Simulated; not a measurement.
Input file:

```yaml
crystal:
  periodic: [false, false, false]
  atoms:
    - {symbol: Cl, position_ang: [0.000000, 0.000000, -1.820000]}
    - {symbol: H, position_ang: [0.000000, 0.000000, 0.220000]}
    - {symbol: S, position_ang: [0.000000, 0.000000, 1.600000]}
basis:
  gaussian: {orbitals: cc-pVDZ, point_charges: [{charge: -1.00, position_ang: [2.502, -0.626, 0.898]}]}
magnetization: {spin_polarized: false, initial_magnetization: 2}
correlation: {method: bccd, electrons: outside_noble_gas}
scf: {omitted_lower_state_checks: [cluster_reference]}
```

```sh
$ dft run in.yaml --threads 1 --pin off --events-out ev --progress --plain --max-ram 2393MiB
```

Log:

```
these checks for a lower state are left out or cut short: cluster_reference
432 factors; integrals over basis functions are off by at most 1.6e-3 eV
mean field evaluation 1: about -23332.9820 eV, gradient 2.3e1 eV
mean field evaluation 2: about -23332.9964 eV, gradient 2.3e1 eV
mean field evaluation 4: about -23334.2849 eV, gradient 1.5e1 eV
mean field evaluation 8: about -23334.9785 eV, gradient 1.9e0 eV
mean field evaluation 16: about -23335.1376 eV, gradient 3.9e-1 eV
mean field evaluation 32: about -23331.1856 eV, gradient 2.9e1 eV
mean field evaluation 64: about -23335.4146 eV, gradient 5.4e-1 eV
mean field evaluation 96: about -23335.4205 eV, gradient 2.7e-1 eV
mean field evaluation 128: about -23328.9375 eV, gradient 7.2e0 eV
mean field evaluation 160: about -23332.4042 eV, gradient 1.2e1 eV
mean field evaluation 192: about -23333.9787 eV, gradient 5.2e0 eV
mean field evaluation 224: about -23334.8415 eV, gradient 3.6e0 eV
mean field -23335.42171420 eV, -857.5609306799 hartree, gradient 1.9e-6 eV, S^2 2.000000; 21 other end points of the search recorded, 0 dependent functions left out
10 core orbitals not correlated: weight in the atoms' cores, before any rotation towards them, 1.000 or more for the frozen orbitals, at most 0.000 for the correlated occupied ones
reference -23335.42171420 eV, -857.5609306799 hartree; 8, 6 occupied and 23, 25 virtual orbitals, 432 factors
second order -6.31789745 eV of doubles, -0.15336652 eV of singles
cycle   1  -7.25689587 eV  change   -7.8e-1 eV  update   5.7e-2
cycle   2  -7.45201795 eV  change   -2.0e-1 eV  update   2.0e-2
cycle   3  -7.47236979 eV  change   -2.0e-2 eV  update   1.2e-2
cycle   4  -7.47081320 eV  change    1.6e-3 eV  update   7.1e-3
cycle   5  -7.46831434 eV  change    2.5e-3 eV  update   4.3e-3
cycle   6  -7.46764924 eV  change    6.7e-4 eV  update   2.4e-3
cycle   7  -7.46795084 eV  change   -3.0e-4 eV  update   2.2e-3
cycle   8  -7.47046758 eV  change   -2.5e-3 eV  update   2.0e-3
cycle   9  -7.47357539 eV  change   -3.1e-3 eV  update   1.7e-3
cycle  10  -7.47292614 eV  change    6.5e-4 eV  update   1.1e-3
cycle  11  -7.47086156 eV  change    2.1e-3 eV  update   5.6e-4
cycle  12  -7.47098988 eV  change   -1.3e-4 eV  update   1.4e-4
cycle  13  -7.47054624 eV  change    4.4e-4 eV  update   7.1e-5
cycle  14  -7.47078808 eV  change   -2.4e-4 eV  update   4.1e-5
cycle  15  -7.47084589 eV  change   -5.8e-5 eV  update   2.1e-5
cycle  16  -7.47071553 eV  change    1.3e-4 eV  update   1.2e-5
cycle  17  -7.47077108 eV  change   -5.6e-5 eV  update   6.9e-6
cycle  18  -7.47076339 eV  change    7.7e-6 eV  update   2.1e-6
Total energy: -23342.89247759 eV, -857.8354761707 hartree
Checks for a lower state left out: cluster_reference
```

Ran on 1 thread of Intel Xeon Platinum 8375C, shared host: 3.3 s wall, 0.22 GiB peak host memory.
